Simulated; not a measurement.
# BH4F: a reaction over two bond lengths, part 2 of 3

A grid of calculations on the system BFH₂ + H₂, to see where the energy is lowest and how it rises around there.

RHF-MP2, frozen core/def2-TZVP. Earlier steps stand in the parts before.

### 3 Grid point (1.415 Å, 1.908 Å)

input.yaml reads:

```yaml
crystal:
  periodic: [false, false, false]
  atoms:
    - { symbol: B, position_ang: [-0.315286, 0.154083, -0.300936] }
    - { symbol: F, position_ang: [1.583841, 0.3338, -0.262402] }
    - { symbol: H, position_ang: [-0.606321, -0.638439, -1.125526] }
    - { symbol: H, position_ang: [-0.801748, 1.182861, 0.011642] }
    - { symbol: H, position_ang: [0.459725, -0.436505, 0.778148] }
    - { symbol: H, position_ang: [-0.32021, -0.595699, 0.899075] }
basis:
  gaussian: { orbitals: def2-TZVP }
hamiltonian:
  xc: hf
output:
  forces: true
correlation:
  method: mp2
relax:
  f_tol: 0.02
  max_steps: 50
  escape_saddle: false
  constraints: [{ distance: [0, 5] }, { distance: [0, 1] }]
```

Started as:

```
$ dft run input.yaml --threads 1 --pin off --max-ram 2560MiB --backend cpu --events-out ev --progress --plain --runs-dir out
```

The log of the run:

```text
Warning: RAYON_NUM_THREADS=1 ignored (pool sized by the plan → 1); use --threads N
The last accepted step is kept in <dir> (removed where the run ends without a failure and the disk answers)
Engine: dft, aarch64-unknown-linux-gnu
Functional definition: HF
  exchange = exact_x
  correlation = 0
these checks for a lower state are left out or cut short: cluster_reference
653 factors; integrals over basis functions are off by at most 4.6e-4 eV
mean field evaluation 1: about -3436.9486 eV, gradient 3.4e1 eV
mean field evaluation 2: about -3436.9489 eV, gradient 3.4e1 eV
mean field evaluation 4: about -3439.4349 eV, gradient 2.4e0 eV
mean field evaluation 8: about -3439.4644 eV, gradient 2.6e-4 eV
mean field -3439.46444144 eV, -126.3979868701 hartree, gradient 2.6e-6 eV, S^2 0.000000; 0 other end points of the search recorded, 0 dependent functions left out
2 core orbitals not correlated: weight in the atoms' cores, before any rotation towards them, 1.000 or more for the frozen orbitals, at most 0.000 for the correlated occupied ones
reference -3439.46444144 eV, -126.3979868701 hartree; 7, 7 occupied and 77, 77 virtual orbitals, 653 factors
second order -10.95545797 eV of doubles, -0.00000000 eV of singles
the calculation of the forces begins
relax step   1: F+E_penalty+E_count = -3450.41989941 eV  Δ(F+E_penalty+E_count) = +0.000e0 eV  max|allowed force component| = 2.740e-1 eV/Å  Δτ_max = 0.0000 Å  (41 SCF iters, accepted)
  distance B 0 - H 5 held at 1.415000 Å   reaction = -2.3487e-1 eV/Å
  distance B 0 - F 1 held at 1.908001 Å   reaction = +3.8208e0 eV/Å
these checks for a lower state are left out or cut short: starts, cluster_reference, orbital_swaps, neighbouring_geometries, increment
653 factors; integrals over basis functions are off by at most 5.3e-4 eV
mean field evaluation 16: about -3439.4689 eV, gradient 1.1e-2 eV
mean field -3439.46896177 eV, -126.3981529892 hartree, gradient 8.6e-6 eV, S^2 0.000000; 0 other end points of the search recorded, 0 dependent functions left out
2 core orbitals not correlated: weight in the atoms' cores, before any rotation towards them, 1.000 or more for the frozen orbitals, at most 0.000 for the correlated occupied ones
reference -3439.46896177 eV, -126.3981529892 hartree; 7, 7 occupied and 77, 77 virtual orbitals, 653 factors
second order -10.96611995 eV of doubles, -0.00000000 eV of singles
the calculation of the forces begins
relax step   2: F+E_penalty+E_count = -3450.43508172 eV  Δ(F+E_penalty+E_count) = -1.518e-2 eV  max|allowed force component| = 2.512e-1 eV/Å  Δτ_max = 0.0368 Å  (33 SCF iters, accepted)
  distance B 0 - H 5 held at 1.415000 Å   reaction = -7.7872e-2 eV/Å
  distance B 0 - F 1 held at 1.908001 Å   reaction = +3.6457e0 eV/Å
these checks for a lower state are left out or cut short: starts, cluster_reference, orbital_swaps, neighbouring_geometries, increment
653 factors; integrals over basis functions are off by at most 8.1e-4 eV
mean field -3439.47221917 eV, -126.3982726964 hartree, gradient 1.2e-6 eV, S^2 0.000000; 0 other end points of the search recorded, 0 dependent functions left out
2 core orbitals not correlated: weight in the atoms' cores, before any rotation towards them, 1.000 or more for the frozen orbitals, at most 0.000 for the correlated occupied ones
reference -3439.47221917 eV, -126.3982726964 hartree; 7, 7 occupied and 77, 77 virtual orbitals, 653 factors
second order -10.99375232 eV of doubles, -0.00000000 eV of singles
the calculation of the forces begins
relax step   3: F+E_penalty+E_count = -3450.46597149 eV  Δ(F+E_penalty+E_count) = -3.089e-2 eV  max|allowed force component| = 4.232e-1 eV/Å  Δτ_max = 0.0832 Å  (36 SCF iters, accepted)
  distance B 0 - H 5 held at 1.415000 Å   reaction = +2.5543e-1 eV/Å
  distance B 0 - F 1 held at 1.908001 Å   reaction = +3.1295e0 eV/Å
these checks for a lower state are left out or cut short: starts, cluster_reference, orbital_swaps, neighbouring_geometries, increment
654 factors; integrals over basis functions are off by at most 1.0e-3 eV
mean field evaluation 32: about -3438.9258 eV, gradient 1.3e1 eV
mean field -3439.54527066 eV, -126.4009572894 hartree, gradient 5.5e-6 eV, S^2 0.000000; 0 other end points of the search recorded, 0 dependent functions left out
2 core orbitals not correlated: weight in the atoms' cores, before any rotation towards them, 1.000 or more for the frozen orbitals, at most 0.000 for the correlated occupied ones
reference -3439.54527066 eV, -126.4009572894 hartree; 7, 7 occupied and 77, 77 virtual orbitals, 654 factors
second order -10.99390140 eV of doubles, -0.00000000 eV of singles
the calculation of the forces begins
relax step   4: F+E_penalty+E_count = -3450.53917206 eV  Δ(F+E_penalty+E_count) = -7.320e-2 eV  max|allowed force component| = 1.154e0 eV/Å  Δτ_max = 0.1730 Å  (40 SCF iters, accepted)
  distance B 0 - H 5 held at 1.415000 Å   reaction = +1.2353e0 eV/Å
  distance B 0 - F 1 held at 1.908001 Å   reaction = +1.2839e0 eV/Å
these checks for a lower state are left out or cut short: starts, cluster_reference, orbital_swaps, neighbouring_geometries, increment
657 factors; integrals over basis functions are off by at most 9.0e-4 eV
mean field -3439.90490587 eV, -126.4141736395 hartree, gradient 4.3e-6 eV, S^2 0.000000; 0 other end points of the search recorded, 0 dependent functions left out
2 core orbitals not correlated: weight in the atoms' cores, before any rotation towards them, 1.000 or more for the frozen orbitals, at most 0.000 for the correlated occupied ones
reference -3439.90490587 eV, -126.4141736395 hartree; 7, 7 occupied and 77, 77 virtual orbitals, 657 factors
second order -10.66328702 eV of doubles, -0.00000000 eV of singles
the calculation of the forces begins
relax step   5: F+E_penalty+E_count = -3450.56819289 eV  Δ(F+E_penalty+E_count) = -2.902e-2 eV  max|allowed force component| = 2.911e0 eV/Å  Δτ_max = 0.1950 Å  (38 SCF iters, accepted)
  distance B 0 - H 5 held at 1.415000 Å   reaction = +2.4065e0 eV/Å
  distance B 0 - F 1 held at 1.908001 Å   reaction = -1.7791e0 eV/Å
these checks for a lower state are left out or cut short: starts, cluster_reference, orbital_swaps, neighbouring_geometries, increment
655 factors; integrals over basis functions are off by at most 1.5e-3 eV
mean field -3439.97019780 eV, -126.4165730735 hartree, gradient 4.5e-6 eV, S^2 0.000000; 0 other end points of the search recorded, 0 dependent functions left out
2 core orbitals not correlated: weight in the atoms' cores, before any rotation towards them, 1.000 or more for the frozen orbitals, at most 0.000 for the correlated occupied ones
reference -3439.97019780 eV, -126.4165730735 hartree; 7, 7 occupied and 77, 77 virtual orbitals, 655 factors
second order -10.82945843 eV of doubles, -0.00000000 eV of singles
the calculation of the forces begins
relax step   6: F+E_penalty+E_count = -3450.79965623 eV  Δ(F+E_penalty+E_count) = -2.315e-1 eV  max|allowed force component| = 1.307e0 eV/Å  Δτ_max = 0.1439 Å  (36 SCF iters, accepted)
  distance B 0 - H 5 held at 1.415000 Å   reaction = +2.1435e0 eV/Å
  distance B 0 - F 1 held at 1.908001 Å   reaction = +7.7441e-1 eV/Å
these checks for a lower state are left out or cut short: starts, cluster_reference, orbital_swaps, neighbouring_geometries, increment
657 factors; integrals over basis functions are off by at most 1.3e-3 eV
mean field -3440.25249117 eV, -126.4269471636 hartree, gradient 4.8e-6 eV, S^2 0.000000; 0 other end points of the search recorded, 0 dependent functions left out
2 core orbitals not correlated: weight in the atoms' cores, before any rotation towards them, 1.000 or more for the frozen orbitals, at most 0.000 for the correlated occupied ones
reference -3440.25249117 eV, -126.4269471636 hartree; 7, 7 occupied and 77, 77 virtual orbitals, 657 factors
second order -10.69671279 eV of doubles, -0.00000000 eV of singles
the calculation of the forces begins
mean field evaluation 64: about -3440.2522 eV, gradient 1.2e-2 eV
relax step   7: F+E_penalty+E_count = -3450.94920396 eV  Δ(F+E_penalty+E_count) = -1.495e-1 eV  max|allowed force component| = 1.590e0 eV/Å  Δτ_max = 0.1753 Å  (36 SCF iters, accepted)
  distance B 0 - H 5 held at 1.415000 Å   reaction = +2.0763e0 eV/Å
  distance B 0 - F 1 held at 1.908001 Å   reaction = +4.8817e-1 eV/Å
these checks for a lower state are left out or cut short: starts, cluster_reference, orbital_swaps, neighbouring_geometries, increment
657 factors; integrals over basis functions are off by at most 1.1e-3 eV
mean field -3440.56154632 eV, -126.4383047310 hartree, gradient 4.1e-6 eV, S^2 0.000000; 0 other end points of the search recorded, 0 dependent functions left out
2 core orbitals not correlated: weight in the atoms' cores, before any rotation towards them, 1.000 or more for the frozen orbitals, at most 0.000 for the correlated occupied ones
reference -3440.56154632 eV, -126.4383047310 hartree; 7, 7 occupied and 77, 77 virtual orbitals, 657 factors
second order -10.52015693 eV of doubles, -0.00000000 eV of singles
the calculation of the forces begins
relax step   8: F+E_penalty+E_count = -3451.08170326 eV  Δ(F+E_penalty+E_count) = -1.325e-1 eV  max|allowed force component| = 3.353e-1 eV/Å  Δτ_max = 0.2000 Å  (37 SCF iters, accepted)
  distance B 0 - H 5 held at 1.415000 Å   reaction = +3.0131e0 eV/Å
  distance B 0 - F 1 held at 1.908001 Å   reaction = -1.2461e-1 eV/Å
these checks for a lower state are left out or cut short: starts, cluster_reference, orbital_swaps, neighbouring_geometries, increment
657 factors; integrals over basis functions are off by at most 1.4e-3 eV
mean field -3440.54910842 eV, -126.4378476467 hartree, gradient 6.4e-6 eV, S^2 0.000000; 0 other end points of the search recorded, 0 dependent functions left out
2 core orbitals not correlated: weight in the atoms' cores, before any rotation towards them, 1.000 or more for the frozen orbitals, at most 0.000 for the correlated occupied ones
reference -3440.54910842 eV, -126.4378476467 hartree; 7, 7 occupied and 77, 77 virtual orbitals, 657 factors
second order -10.49291544 eV of doubles, -0.00000000 eV of singles
the calculation of the forces begins
relax step   9: F+E_penalty+E_count = -3451.04202387 eV  Δ(F+E_penalty+E_count) = +3.968e-2 eV  max|allowed force component| = 9.826e-1 eV/Å  Δτ_max = 0.1950 Å  (36 SCF iters, rejected (line search))
  distance B 0 - H 5 held at 1.415000 Å   reaction = +2.1561e0 eV/Å
  distance B 0 - F 1 held at 1.908001 Å   reaction = -7.9840e-2 eV/Å
these checks for a lower state are left out or cut short: starts, cluster_reference, orbital_swaps, neighbouring_geometries, increment
657 factors; integrals over basis functions are off by at most 1.3e-3 eV
mean field -3440.66297154 eV, -126.4420320389 hartree, gradient 7.1e-7 eV, S^2 0.000000; 0 other end points of the search recorded, 0 dependent functions left out
2 core orbitals not correlated: weight in the atoms' cores, before any rotation towards them, 1.000 or more for the frozen orbitals, at most 0.000 for the correlated occupied ones
reference -3440.66297154 eV, -126.4420320389 hartree; 7, 7 occupied and 77, 77 virtual orbitals, 657 factors
second order -10.47936568 eV of doubles, -0.00000000 eV of singles
the calculation of the forces begins
relax step  10: F+E_penalty+E_count = -3451.14233722 eV  Δ(F+E_penalty+E_count) = -6.063e-2 eV  max|allowed force component| = 1.449e-1 eV/Å  Δτ_max = 0.0954 Å  (34 SCF iters, accepted)
  distance B 0 - H 5 held at 1.415000 Å   reaction = +2.8648e0 eV/Å
  distance B 0 - F 1 held at 1.908001 Å   reaction = -9.3814e-2 eV/Å
these checks for a lower state are left out or cut short: starts, cluster_reference, orbital_swaps, neighbouring_geometries, increment
657 factors; integrals over basis functions are off by at most 1.4e-3 eV
mean field evaluation 96: about -3440.6905 eV, gradient 1.8e-6 eV
mean field -3440.69054623 eV, -126.4430453900 hartree, gradient 1.8e-6 eV, S^2 0.000000; 0 other end points of the search recorded, 0 dependent functions left out
2 core orbitals not correlated: weight in the atoms' cores, before any rotation towards them, 1.000 or more for the frozen orbitals, at most 0.000 for the correlated occupied ones
reference -3440.69054623 eV, -126.4430453900 hartree; 7, 7 occupied and 77, 77 virtual orbitals, 657 factors
second order -10.46077912 eV of doubles, -0.00000000 eV of singles
the calculation of the forces begins
relax step  11: F+E_penalty+E_count = -3451.15132535 eV  Δ(F+E_penalty+E_count) = -8.988e-3 eV  max|allowed force component| = 1.263e-1 eV/Å  Δτ_max = 0.0574 Å  (33 SCF iters, accepted)
  distance B 0 - H 5 held at 1.415000 Å   reaction = +2.9278e0 eV/Å
  distance B 0 - F 1 held at 1.908001 Å   reaction = -9.0942e-2 eV/Å
these checks for a lower state are left out or cut short: starts, cluster_reference, orbital_swaps, neighbouring_geometries, increment
657 factors; integrals over basis functions are off by at most 1.5e-3 eV
mean field -3440.70108549 eV, -126.4434327009 hartree, gradient 2.3e-6 eV, S^2 0.000000; 0 other end points of the search recorded, 0 dependent functions left out
2 core orbitals not correlated: weight in the atoms' cores, before any rotation towards them, 1.000 or more for the frozen orbitals, at most 0.000 for the correlated occupied ones
reference -3440.70108549 eV, -126.4434327009 hartree; 7, 7 occupied and 77, 77 virtual orbitals, 657 factors
second order -10.45769794 eV of doubles, -0.00000000 eV of singles
the calculation of the forces begins
relax step  12: F+E_penalty+E_count = -3451.15878343 eV  Δ(F+E_penalty+E_count) = -7.458e-3 eV  max|allowed force component| = 1.824e-1 eV/Å  Δτ_max = 0.0668 Å  (35 SCF iters, accepted)
  distance B 0 - H 5 held at 1.415000 Å   reaction = +2.9541e0 eV/Å
  distance B 0 - F 1 held at 1.908001 Å   reaction = -1.0879e-1 eV/Å
these checks for a lower state are left out or cut short: starts, cluster_reference, orbital_swaps, neighbouring_geometries, increment
657 factors; integrals over basis functions are off by at most 1.4e-3 eV
mean field -3440.71959326 eV, -126.4441128488 hartree, gradient 2.8e-6 eV, S^2 0.000000; 0 other end points of the search recorded, 0 dependent functions left out
2 core orbitals not correlated: weight in the atoms' cores, before any rotation towards them, 1.000 or more for the frozen orbitals, at most 0.000 for the correlated occupied ones
reference -3440.71959326 eV, -126.4441128488 hartree; 7, 7 occupied and 77, 77 virtual orbitals, 657 factors
second order -10.44110773 eV of doubles, -0.00000000 eV of singles
the calculation of the forces begins
relax step  13: F+E_penalty+E_count = -3451.16070099 eV  Δ(F+E_penalty+E_count) = -1.918e-3 eV  max|allowed force component| = 3.925e-2 eV/Å  Δτ_max = 0.0716 Å  (35 SCF iters, accepted)
  distance B 0 - H 5 held at 1.415000 Å   reaction = +2.9700e0 eV/Å
  distance B 0 - F 1 held at 1.908001 Å   reaction = -1.2633e-1 eV/Å
these checks for a lower state are left out or cut short: starts, cluster_reference, orbital_swaps, neighbouring_geometries, increment
657 factors; integrals over basis functions are off by at most 1.5e-3 eV
mean field -3440.72022662 eV, -126.4441361245 hartree, gradient 5.5e-6 eV, S^2 0.000000; 0 other end points of the search recorded, 0 dependent functions left out
2 core orbitals not correlated: weight in the atoms' cores, before any rotation towards them, 1.000 or more for the frozen orbitals, at most 0.000 for the correlated occupied ones
reference -3440.72022662 eV, -126.4441361245 hartree; 7, 7 occupied and 77, 77 virtual orbitals, 657 factors
second order -10.44092950 eV of doubles, -0.00000000 eV of singles
the calculation of the forces begins
relax step  14: F+E_penalty+E_count = -3451.16115612 eV  Δ(F+E_penalty+E_count) = -4.551e-4 eV  max|allowed force component| = 4.644e-2 eV/Å  Δτ_max = 0.0172 Å  (32 SCF iters, accepted)
  distance B 0 - H 5 held at 1.415000 Å   reaction = +2.9798e0 eV/Å
  distance B 0 - F 1 held at 1.908001 Å   reaction = -1.1121e-1 eV/Å
these checks for a lower state are left out or cut short: starts, cluster_reference, orbital_swaps, neighbouring_geometries, increment
657 factors; integrals over basis functions are off by at most 1.5e-3 eV
mean field evaluation 128: about -3440.7190 eV, gradient 1.5e-1 eV
mean field -3440.71925346 eV, -126.4441003613 hartree, gradient 2.0e-6 eV, S^2 0.000000; 0 other end points of the search recorded, 0 dependent functions left out
2 core orbitals not correlated: weight in the atoms' cores, before any rotation towards them, 1.000 or more for the frozen orbitals, at most 0.000 for the correlated occupied ones
reference -3440.71925346 eV, -126.4441003613 hartree; 7, 7 occupied and 77, 77 virtual orbitals, 657 factors
second order -10.44193908 eV of doubles, -0.00000000 eV of singles
the calculation of the forces begins
relax step  15: F+E_penalty+E_count = -3451.16119254 eV  Δ(F+E_penalty+E_count) = -3.642e-5 eV  max|allowed force component| = 1.323e-3 eV/Å  Δτ_max = 0.0027 Å  (30 SCF iters, accepted)
  distance B 0 - H 5 held at 1.415000 Å   reaction = +2.9844e0 eV/Å
  distance B 0 - F 1 held at 1.908001 Å   reaction = -1.1548e-1 eV/Å
these checks for a lower state are left out or cut short: cluster_reference
657 factors; integrals over basis functions are off by at most 1.5e-3 eV
mean field -3440.71925346 eV, -126.4441003613 hartree, gradient 2.0e-6 eV, S^2 0.000000; 1 other end points of the search recorded, 0 dependent functions left out
2 core orbitals not correlated: weight in the atoms' cores, before any rotation towards them, 1.000 or more for the frozen orbitals, at most 0.000 for the correlated occupied ones
reference -3440.71925346 eV, -126.4441003613 hartree; 7, 7 occupied and 77, 77 virtual orbitals, 657 factors
second order -10.44193908 eV of doubles, -0.00000000 eV of singles
the calculation of the forces begins
Total energy: -3451.16119254 eV, -126.8278345446 hartree
Atom 0 at    -0.582026     0.069762    -0.211728 Å, force    -0.334238    -1.601235     2.507116 eV/Å
Atom 1 at     1.317864     0.199838    -0.093556 Å, force     0.115395     0.007481     0.007849 eV/Å
Atom 2 at    -0.651087    -0.530482    -1.233415 Å, force     0.000164     0.000257     0.000192 eV/Å
Atom 3 at    -0.839562     1.226029    -0.136701 Å, force     0.000219    -0.000255    -0.000129 eV/Å
Atom 4 at     1.440984    -0.279411     0.695176 Å, force    -0.000590     0.000763    -0.001323 eV/Å
Atom 5 at    -0.686172    -0.685635     0.980225 Å, force     0.219050     1.592989    -2.513705 eV/Å
Dipole moment:     0.386992    -0.115427     0.251376 e Å
Checks for a lower state left out: cluster_reference
```

It took 21 s on 1 thread of Arm Neoverse V1, shared host; peak memory 0.14 GiB.

Along the way: (the energy doesn't fall at every step)

| step | energy from step 1 (eV) | largest force component (eV/Å) |
| --- | --- | --- |
| 1 | 0.0000 | 0.2740 |
| 2 | -0.0152 | 0.2512 |
| 3 | -0.0461 | 0.4232 |
| 4 | -0.1193 | 1.1544 |
| 5 | -0.1483 | 2.9110 |
| 6 | -0.3798 | 1.3072 |
| 7 | -0.5293 | 1.5896 |
| 8 | -0.6618 | 0.3353 |
| 9 | -0.6221 | 0.9826 |
| 10 | -0.7224 | 0.1449 |
| 11 | -0.7314 | 0.1263 |
| 12 | -0.7389 | 0.1824 |
| 13 | -0.7408 | 0.0393 |
| 14 | -0.7413 | 0.0464 |
| 15 | -0.7413 | 0.0013 |

Close pairs (by a distance rule), those that changed most:

| bond | before (Å) | after (Å) | change (Å) |
| --- | --- | --- | --- |
| H5–H6 | 0.805 | 2.184 | +1.379 |
| F2–H5 | 1.715 | 0.931 | -0.783 |
| B1–H4 | 1.180 | 1.187 | +0.007 |
| B1–H3 | 1.180 | 1.187 | +0.007 |
| B1–H6 | 1.415 | 1.415 | +0.000 |

Energy on the map's scale: −7 kcal/mol.

(Part 2 of 3 ends here.)
